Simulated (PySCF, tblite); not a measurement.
# C₄H₆: changes of charge, part 4 of 4

tblite 0.8.0 and PySCF 2.14.0. Atoms count from 0. The steps go on from the part before.

## (35) Single point (C4H6− (doublet)): PBE0-D3(BJ)/def2-SVP

Geometry: PBE0-D3(BJ)/ma-def2-SVP, that of another charge or spin state.

Job settings and geometry (Å):

```
{"job": {"kind": "sp", "xc": "PBE0", "basis": "def2-SVP", "d3": "d3bj", "grid": 2}, "charge": -1, "multiplicity": 2}
C      1.097457     0.317494    -0.077335
C      0.031915     1.122517    -0.220602
C     -0.970346     0.015789     0.003542
C      0.266393    -0.918621     0.169278
H      2.177973     0.483519    -0.121339
H     -0.082392     2.191201    -0.425101
H     -1.602167     0.114168     0.902115
H     -1.622052    -0.223567    -0.853367
H      0.351963    -1.714534    -0.589396
H      0.371744    -1.378172     1.166299
```

What it wrote:

```text
final grid: 77064 points
cycle   1  E = -155.3454436802  dE =  1.832e-01  |g| = 5.532e-01  |ddm| = 1.147e+01
cycle   2  E = -155.0329089916  dE =  3.125e-01  |g| = 9.876e-01  |ddm| = 1.152e+01
cycle   3  E = -155.5495511060  dE = -5.166e-01  |g| = 1.887e-01  |ddm| = 1.083e+00
cycle   4  E = -155.5714362736  dE = -2.189e-02  |g| = 5.473e-02  |ddm| = 4.362e-01
cycle   5  E = -155.5730581195  dE = -1.622e-03  |g| = 1.699e-02  |ddm| = 1.327e-01
cycle   6  E = -155.5732410787  dE = -1.830e-04  |g| = 7.539e-03  |ddm| = 7.870e-02
cycle   7  E = -155.5732936326  dE = -5.255e-05  |g| = 1.180e-03  |ddm| = 6.100e-02
cycle   8  E = -155.5733051866  dE = -1.155e-05  |g| = 4.532e-04  |ddm| = 6.157e-02
cycle   9  E = -155.5733082278  dE = -3.041e-06  |g| = 2.088e-04  |ddm| = 3.570e-02
cycle  10  E = -155.5733088796  dE = -6.517e-07  |g| = 6.735e-05  |ddm| = 1.992e-02
cycle  11  E = -155.5733089273  dE = -4.776e-08  |g| = 1.544e-05  |ddm| = 6.022e-03
cycle  12  E = -155.5733089281  dE = -7.688e-10  |g| = 1.070e-05  |ddm| = 6.066e-04
converged SCF energy = -155.5733089281
```

Run time: 3.8 s. Hardware: 1 thread of Arm Neoverse V1, shared host; peak memory 0.57 GiB.

## (36) Changes of charge: PBE0-D3(BJ)/def2-SVP

This step combines the energies above: geometries from PBE0-D3(BJ)/ma-def2-SVP, zero-point and thermal terms from PBE0-D3(BJ)/ma-def2-SVP.

The job, as its differences from that of step 35:

```diff
@@ -1,2 +1,2 @@
-{"job": {"kind": "sp", "xc": "PBE0", "basis": "def2-SVP", "d3": "d3bj", "grid": 2}, "charge": -1, "multiplicity": 2}
+{"job": {"kind": "rx", "dirs": [1, -1], "geom": {"xc": "PBE0", "basis": "ma-def2-SVP", "d3": "d3bj", "grid": 1}, "hess": 1, "level": {"xc": "PBE0", "basis": "def2-SVP", "d3": "d3bj"}}, "charge": 0, "multiplicity": 1}
 C      1.097457     0.317494    -0.077335
```

Output (the driver's rows laid out field by field):

```text
ionisation and electron attachment, PBE0-D3(BJ)/def2-SVP // PBE0-D3(BJ)/ma-def2-SVP

row 1
  change                  oxidation
  charge                  1
  multiplicity            2
  vertical_ev             9.4193
  vertical_s2             0.753
  formula                 C4H6
  smiles                  [CH]1[CH+]CC1
  kept                    yes
  pieces                  1
  point_group             C2v
  adiabatic_electronic_ev 9.1832
  adiabatic_ev            9.0909
  free_energy_ev          9.0586
  s2                      0.753
  bonds_moved             0 1 1.343 1.424; 0 3 1.51 1.477; 1 2 1.51 1.477; 2 6 1.103 1.108
  spin_on                 0 C 0.459; 1 C 0.459
  charge_moved            0 C 0.253; 1 C 0.253; 8 H 0.087; 6 H 0.087
  vertical_back_ev        8.9379
  relaxation_parent_ev    0.2454
  relaxation_ion_ev       0.2361
  reorganisation_ev       0.4815

row 2
  change                  reduction
  charge                  -1
  multiplicity            2
  vertical_ev             -2.7944
  vertical_s2             0.754
```

It took 12 s on 1 thread of Arm Neoverse V1, shared host; peak memory 0.57 GiB.

Energy taken up on oxidation, or given off on reduction (eV; adiabatic with zero-point energy):

```csv
change,product,vertical,adiabatic,free energy,reorganisation,⟨S²⟩
oxidation (multiplicity 2),[CH]1[CH+]CC1,9.42,9.09,9.06,0.48,0.75
reduction (multiplicity 2),–,-2.79,–,–,–,–
```

On oxidation to multiplicity 2 charge changes most on C0 (+0.25 e), C1 (+0.25 e), H8 (+0.09 e); the spin sits on C0 (0.46), C1 (0.46); the bond C0–C1 goes from 1.343 to 1.424 Å.

## (37) Single point (C₄H₆): PBE0-D3(BJ)/6-31G

Geometry: PBE0-D3(BJ)/ma-def2-SVP.

The job, as its differences from that of step 36:

```diff
@@ -1,2 +1,2 @@
-{"job": {"kind": "rx", "dirs": [1, -1], "geom": {"xc": "PBE0", "basis": "ma-def2-SVP", "d3": "d3bj", "grid": 1}, "hess": 1, "level": {"xc": "PBE0", "basis": "def2-SVP", "d3": "d3bj"}}, "charge": 0, "multiplicity": 1}
+{"job": {"kind": "sp", "xc": "PBE0", "basis": "6-31G", "d3": "d3bj", "grid": 2}, "charge": 0, "multiplicity": 1}
 C      1.097457     0.317494    -0.077335
```

What it wrote:

```text
coarse grid: 8064 points
cycle   1  E = -155.7552365252  dE =  4.814e-01  |g| = 2.770e-01  |ddm| = 2.815e+00
cycle   2  E = -155.7549815249  dE =  2.550e-04  |g| = 2.843e-01  |ddm| = 6.682e-01
cycle   3  E = -155.7779464491  dE = -2.296e-02  |g| = 1.132e-02  |ddm| = 3.732e-01
cycle   4  E = -155.7779682404  dE = -2.179e-05  |g| = 7.479e-03  |ddm| = 1.985e-02
cycle   5  E = -155.7779830964  dE = -1.486e-05  |g| = 7.088e-04  |ddm| = 8.325e-03
cycle   6  E = -155.7779832451  dE = -1.487e-07  |g| = 3.795e-05  |ddm| = 1.374e-03
final grid: 77064 points
cycle   7  E = -155.7434701912  dE = -9.133e-06  |g| = 5.757e-03  |ddm| = 1.523e-02
cycle   8  E = -155.7434691974  dE =  9.938e-07  |g| = 6.121e-03  |ddm| = 1.405e-02
cycle   9  E = -155.7434797817  dE = -1.058e-05  |g| = 1.660e-04  |ddm| = 7.392e-03
cycle  10  E = -155.7434797878  dE = -6.128e-09  |g| = 6.979e-05  |ddm| = 2.352e-04
converged SCF energy = -155.7434797878
```

It took 0.83 s on 1 thread of Arm Neoverse V1, shared host; peak memory 0.57 GiB.

## (38) Single point (C4H6+ (doublet)): PBE0-D3(BJ)/6-31G

Geometry: PBE0-D3(BJ)/ma-def2-SVP, that of another charge or spin state.

The job, as its differences from that of step 37:

```diff
@@ -1,2 +1,2 @@
-{"job": {"kind": "sp", "xc": "PBE0", "basis": "6-31G", "d3": "d3bj", "grid": 2}, "charge": 0, "multiplicity": 1}
+{"job": {"kind": "sp", "xc": "PBE0", "basis": "6-31G", "d3": "d3bj", "grid": 2}, "charge": 1, "multiplicity": 2}
 C      1.097457     0.317494    -0.077335
```

What it wrote:

```text
final grid: 77064 points
cycle   1  E = -155.3553868034  dE =  2.537e-03  |g| = 2.748e-01  |ddm| = 8.250e-01
cycle   2  E = -155.3505449075  dE =  4.842e-03  |g| = 2.885e-01  |ddm| = 7.003e-01
cycle   3  E = -155.4013419954  dE = -5.080e-02  |g| = 1.560e-02  |ddm| = 3.875e-01
cycle   4  E = -155.4014515870  dE = -1.096e-04  |g| = 8.222e-03  |ddm| = 2.034e-02
cycle   5  E = -155.4014910673  dE = -3.948e-05  |g| = 7.294e-04  |ddm| = 1.029e-02
cycle   6  E = -155.4014920759  dE = -1.009e-06  |g| = 2.028e-04  |ddm| = 2.117e-03
cycle   7  E = -155.4014921344  dE = -5.851e-08  |g| = 4.829e-05  |ddm| = 6.974e-04
cycle   8  E = -155.4014921366  dE = -2.174e-09  |g| = 4.745e-06  |ddm| = 1.387e-04
converged SCF energy = -155.4014921366
```

It took 1.6 s on 1 thread of Arm Neoverse V1, shared host; peak memory 0.57 GiB.

## (39) Single point (C₄H₆): PBE0-D3(BJ)/6-31G

Geometry: PBE0-D3(BJ)/ma-def2-SVP, that of another charge or spin state.

Job settings and geometry (Å):

```
{"job": {"kind": "sp", "xc": "PBE0", "basis": "6-31G", "d3": "d3bj", "grid": 2}, "charge": 0, "multiplicity": 1}
C      1.117242     0.257081    -0.099961
C     -0.002404     1.133535    -0.185773
C     -0.964217     0.034076     0.031574
C      0.260102    -0.924857     0.122118
H      2.200148     0.416877    -0.172873
H     -0.096549     2.213729    -0.352570
H     -1.589221     0.151657     0.938911
H     -1.674816    -0.119876    -0.804466
H      0.355260    -1.706659    -0.657245
H      0.437434    -1.439906     1.086946
```

What it wrote:

```text
coarse grid: 8064 points
cycle   1  E = -155.7473604320  dE =  4.462e-01  |g| = 2.665e-01  |ddm| = 2.812e+00
cycle   2  E = -155.7466704509  dE =  6.900e-04  |g| = 2.777e-01  |ddm| = 6.440e-01
cycle   3  E = -155.7685669093  dE = -2.190e-02  |g| = 1.167e-02  |ddm| = 3.518e-01
cycle   4  E = -155.7685902206  dE = -2.331e-05  |g| = 7.600e-03  |ddm| = 2.066e-02
cycle   5  E = -155.7686056936  dE = -1.547e-05  |g| = 6.544e-04  |ddm| = 8.675e-03
cycle   6  E = -155.7686057983  dE = -1.048e-07  |g| = 2.773e-04  |ddm| = 1.217e-03
final grid: 77064 points
cycle   7  E = -155.7338745899  dE = -8.648e-06  |g| = 5.737e-03  |ddm| = 1.513e-02
cycle   8  E = -155.7338731191  dE =  1.471e-06  |g| = 6.240e-03  |ddm| = 1.392e-02
cycle   9  E = -155.7338840783  dE = -1.096e-05  |g| = 4.997e-04  |ddm| = 7.377e-03
cycle  10  E = -155.7338841420  dE = -6.373e-08  |g| = 1.425e-04  |ddm| = 5.792e-04
cycle  11  E = -155.7338841473  dE = -5.248e-09  |g| = 4.327e-05  |ddm| = 1.624e-04
converged SCF energy = -155.7338841473
```

Wall time 0.89 s (1 thread of Arm Neoverse V1, shared host); peak memory 0.57 GiB.

## (40) Single point (C4H6+ (doublet), [CH]1[CH+]CC1): PBE0-D3(BJ)/6-31G

Geometry: PBE0-D3(BJ)/ma-def2-SVP.

The job, as its differences from that of step 39:

```diff
@@ -1,2 +1,2 @@
-{"job": {"kind": "sp", "xc": "PBE0", "basis": "6-31G", "d3": "d3bj", "grid": 2}, "charge": 0, "multiplicity": 1}
+{"job": {"kind": "sp", "xc": "PBE0", "basis": "6-31G", "d3": "d3bj", "grid": 2}, "charge": 1, "multiplicity": 2}
 C      1.117242     0.257081    -0.099961
```

What it wrote:

```text
final grid: 77064 points
cycle   1  E = -155.3687711654  dE =  1.643e-04  |g| = 2.592e-01  |ddm| = 7.779e-01
cycle   2  E = -155.3665806444  dE =  2.191e-03  |g| = 2.657e-01  |ddm| = 6.454e-01
cycle   3  E = -155.4098069682  dE = -4.323e-02  |g| = 1.117e-02  |ddm| = 3.521e-01
cycle   4  E = -155.4098577290  dE = -5.076e-05  |g| = 7.125e-03  |ddm| = 1.532e-02
cycle   5  E = -155.4098865504  dE = -2.882e-05  |g| = 6.234e-04  |ddm| = 8.482e-03
cycle   6  E = -155.4098872838  dE = -7.334e-07  |g| = 1.600e-04  |ddm| = 1.770e-03
cycle   7  E = -155.4098873215  dE = -3.773e-08  |g| = 3.947e-05  |ddm| = 5.326e-04
cycle   8  E = -155.4098873228  dE = -1.344e-09  |g| = 7.832e-06  |ddm| = 1.106e-04
converged SCF energy = -155.4098873228
```

Run time: 1.7 s. Hardware: 1 thread of Arm Neoverse V1, shared host; peak memory 0.57 GiB.

## (41) Single point (C₄H₆− (doublet)): PBE0-D3(BJ)/6-31G

Geometry: PBE0-D3(BJ)/ma-def2-SVP, that of another charge or spin state.

Job settings and geometry (Å):

```
{"job": {"kind": "sp", "xc": "PBE0", "basis": "6-31G", "d3": "d3bj", "grid": 2}, "charge": -1, "multiplicity": 2}
C      1.097457     0.317494    -0.077335
C      0.031915     1.122517    -0.220602
C     -0.970346     0.015789     0.003542
C      0.266393    -0.918621     0.169278
H      2.177973     0.483519    -0.121339
H     -0.082392     2.191201    -0.425101
H     -1.602167     0.114168     0.902115
H     -1.622052    -0.223567    -0.853367
H      0.351963    -1.714534    -0.589396
H      0.371744    -1.378172     1.166299
```

What it wrote:

```text
final grid: 77064 points
cycle   1  E = -155.5691349699  dE =  1.286e-02  |g| = 3.126e-01  |ddm| = 1.394e+00
cycle   2  E = -155.5487054285  dE =  2.043e-02  |g| = 3.716e-01  |ddm| = 1.342e+00
cycle   3  E = -155.6264689767  dE = -7.776e-02  |g| = 6.420e-03  |ddm| = 6.020e-01
cycle   4  E = -155.6265027133  dE = -3.374e-05  |g| = 2.461e-03  |ddm| = 2.111e-02
cycle   5  E = -155.6265063224  dE = -3.609e-06  |g| = 1.159e-03  |ddm| = 6.263e-03
cycle   6  E = -155.6265073274  dE = -1.005e-06  |g| = 3.094e-04  |ddm| = 3.966e-03
cycle   7  E = -155.6265074470  dE = -1.196e-07  |g| = 3.521e-05  |ddm| = 1.258e-03
cycle   8  E = -155.6265074488  dE = -1.826e-09  |g| = 5.583e-06  |ddm| = 2.114e-04
converged SCF energy = -155.6265074488
```

It took 1.6 s on 1 thread of Arm Neoverse V1, shared host; peak memory 0.57 GiB.

## (42) Changes of charge: PBE0-D3(BJ)/6-31G

This step combines the energies above: geometries from PBE0-D3(BJ)/ma-def2-SVP, zero-point and thermal terms from PBE0-D3(BJ)/ma-def2-SVP.

The job, as its differences from that of step 41:

```diff
@@ -1,2 +1,2 @@
-{"job": {"kind": "sp", "xc": "PBE0", "basis": "6-31G", "d3": "d3bj", "grid": 2}, "charge": -1, "multiplicity": 2}
+{"job": {"kind": "rx", "dirs": [1, -1], "geom": {"xc": "PBE0", "basis": "ma-def2-SVP", "d3": "d3bj", "grid": 1}, "hess": 1, "level": {"xc": "PBE0", "basis": "6-31G", "d3": "d3bj"}}, "charge": 0, "multiplicity": 1}
 C      1.097457     0.317494    -0.077335
```

Output (the driver's rows laid out field by field):

```text
ionisation and electron attachment, PBE0-D3(BJ)/6-31G // PBE0-D3(BJ)/ma-def2-SVP

row 1
  change                  oxidation
  charge                  1
  multiplicity            2
  vertical_ev             9.306
  vertical_s2             0.753
  formula                 C4H6
  smiles                  [CH]1[CH+]CC1
  kept                    yes
  pieces                  1
  point_group             C2v
  adiabatic_electronic_ev 9.0775
  adiabatic_ev            8.9851
  free_energy_ev          8.9529
  s2                      0.753
  bonds_moved             0 1 1.343 1.424; 0 3 1.51 1.477; 1 2 1.51 1.477; 2 6 1.103 1.108
  spin_on                 0 C 0.462; 1 C 0.462
  charge_moved            0 C 0.246; 1 C 0.246; 5 H 0.088; 4 H 0.088
  vertical_back_ev        8.8164
  relaxation_parent_ev    0.2611
  relaxation_ion_ev       0.2284
  reorganisation_ev       0.4895

row 2
  change                  reduction
  charge                  -1
  multiplicity            2
  vertical_ev             -3.183
  vertical_s2             0.754
```

It took 6.8 s on 1 thread of Arm Neoverse V1, shared host; peak memory 0.57 GiB.

Energy taken up on oxidation, or given off on reduction (eV; adiabatic with zero-point energy):

| change | product | vertical | adiabatic | free energy | reorganisation | ⟨S²⟩ |
| --- | --- | --- | --- | --- | --- | --- |
| oxidation (multiplicity 2) | [CH]1[CH+]CC1 | 9.31 | 8.99 | 8.95 | 0.49 | 0.75 |
| reduction (multiplicity 2) | – | -3.18 | – | – | – | – |

On oxidation to multiplicity 2 charge changes most on C0 (+0.25 e), C1 (+0.25 e), H5 (+0.09 e); the spin sits on C0 (0.46), C1 (0.46); the bond C0–C1 goes from 1.343 to 1.424 Å.

## (43) What came out

This closing draws on all 4 parts.

| quantity | value |
| --- | --- |
| strongest single infrared mode (GFN2-xTB) | 2996 cm⁻¹, 79 km/mol |
| zero-point energy (GFN2-xTB) | 53.5 kcal/mol |
| point group | C2v |
| rotational constants (main isotopes) | 12.97, 12.32, 6.87 GHz |
| surface potential, least and greatest | -0.69 V and 0.80 V |
| ionisation energy (PBE0-D3(BJ)/ma-def2-TZVP) | vertical 9.36 eV, adiabatic 9.07 eV |
| electron affinity (PBE0-D3(BJ)/ma-def2-TZVP) | vertical -1.02 eV (unbound: the value hangs on the basis) |
| ionisation energy (PBE0-D3(BJ)/def2-TZVPP) | vertical 9.36 eV, adiabatic 9.07 eV |
| electron affinity (PBE0-D3(BJ)/def2-TZVPP) | vertical -2.44 eV (unbound: the value hangs on the basis) |
| ionisation energy (LC-wPBE/ma-def2-TZVP) | vertical 9.46 eV, adiabatic 9.19 eV |
| electron affinity (LC-wPBE/ma-def2-TZVP) | vertical -1.31 eV (unbound: the value hangs on the basis) |
| ionisation energy (PBE0-D3(BJ)/def2-SVP) | vertical 9.42 eV, adiabatic 9.09 eV |
| electron affinity (PBE0-D3(BJ)/def2-SVP) | vertical -2.79 eV (unbound: the value hangs on the basis) |
| ionisation energy (PBE0-D3(BJ)/6-31G) | vertical 9.31 eV, adiabatic 8.99 eV |
| electron affinity (PBE0-D3(BJ)/6-31G) | vertical -3.18 eV (unbound: the value hangs on the basis) |

All 24 modes are real, so the xTB geometry is a minimum. Unscaled tight-binding wavenumbers are off by several per cent, some by more. Its intensities can rank the bands wrongly. Over 2 steps the energy fell by 0.038 eV; of the close pairs, C0–H4 changed most, 1.075 to 1.094 Å (PBE0/ma-def2-SVP). At PBE0-D3(BJ)/ma-def2-TZVP, relaxation with the zero-point term after oxidation moves the energy taken up from 9.36 eV (vertical) to 9.07 eV (adiabatic, with zero-point energy).
